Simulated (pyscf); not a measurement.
**Four-centre exchange: `[F][B]([F])[F]` + `[CH3][Al]([CH3])[Cl]` -> `[CH3][B]([F])[F]` + `[CH3][Al]([F])[Cl]`**

Gas phase, singlet surface, charge 0. Bonds broken: B1–F4, Al5–C7. Bonds formed: B1–C7, F4–Al5. Structures and frequencies: ωB97X-D3(BJ)/def2-SVP in PySCF.

Transition state (Å):

```xyz
14

B     -1.9250    -0.8672     0.3774
F     -1.0005    -1.7891     0.5306
F     -3.0119    -0.8257     1.1068
F     -1.9643    -0.2402    -0.8630
Al    -0.7909     1.3944    -0.4730
Cl    -2.0522     2.9970    -1.0407
C     -0.8947     1.0036     1.4726
C      0.8081     0.9963    -1.4949
H     -0.0664     1.6931     1.7384
H     -0.6019     0.0721     1.9818
H     -1.7975     1.4045     1.9572
H      1.2287     0.0103    -1.2346
H      1.5950     1.7476    -1.3095
H      0.6069     1.0032    -2.5789
```

One imaginary mode, 206i cm⁻¹; descent along it reached the two sides named, in the forms told below.

| bond | change | reactant side (Å) | saddle | product side |
|---|---|---|---|---|
| B1–F4 | breaks | 1.352 | 1.390 | 1.963 |
| Al5–C7 | breaks | 1.960 | 1.987 | 2.499 |
| B1–C7 | forms | 2.9 | 2.400 | 1.599 |
| F4–Al5 | forms | 2.234 | 2.050 | 1.717 |

Electronic energies relative to the separated reactants (eV):

```json
[
 {"level": "ωB97X-D3(BJ)/def2-TZVP", "barrier": "-0.13", "reaction energy": "-0.61", "reverse barrier": "0.48"},
 {"level": "PBE/def2-TZVP", "barrier": "0.04", "reaction energy": "-0.62", "reverse barrier": "0.66"},
 {"level": "r²SCAN/def2-TZVP", "barrier": "-0.13", "reaction energy": "-0.62", "reverse barrier": "0.49"},
 {"level": "B3LYP-D3(BJ)/def2-TZVP", "barrier": "0.01", "reaction energy": "-0.63", "reverse barrier": "0.63"},
 {"level": "PBE0-D3(BJ)/def2-TZVP", "barrier": "-0.08", "reaction energy": "-0.58", "reverse barrier": "0.49"},
 {"level": "M06-2X/def2-TZVP", "barrier": "-0.11", "reaction energy": "-0.53", "reverse barrier": "0.42"},
 {"level": "ωB97M-D3(BJ)/def2-TZVP", "barrier": "-0.07", "reaction energy": "-0.62", "reverse barrier": "0.55"},
 {"level": "HF/def2-TZVP", "barrier": "0.40", "reaction energy": "-0.59", "reverse barrier": "0.99"}
]
```

With ωB97M-D3(BJ)/def2-TZVP energies and thermal terms (ideal gas, 1 atm, RRHO with modes under 100 cm⁻¹ raised to 100, one conformer, R ln 2 for chiral ones without a mode under 150 cm⁻¹), in eV:

| T (K) | ΔH‡ | ΔG‡ | ΔH | ΔG |
|---|---|---|---|---|
| 298 | -0.05 | 0.48 | -0.59 | -0.65 |
| 600 | -0.03 | 1.02 | -0.60 | -0.71 |
| 900 | 0.00 | 1.53 | -0.60 | -0.76 |
| 1200 | 0.03 | 2.04 | -0.61 | -0.81 |

On the reactant side the descent ends in an adduct with a Al–F contact, 0.23 eV under the separated species and 0.10 eV under the saddle at ωB97X-D3(BJ)/def2-TZVP. At ωB97X-D3(BJ)/def2-TZVP, r²SCAN, PBE0-D3(BJ), M06-2X, ωB97M-D3(BJ) the saddle lies under the separated reactants, which points to a path from their complex (located at ωB97X-D3(BJ) alone). What is counted as formed (Al–F) is already present as a longer contact in the reactant adduct; forming that adduct is a step of its own. This is the saddle that the search found; another between the same sides may lie lower.
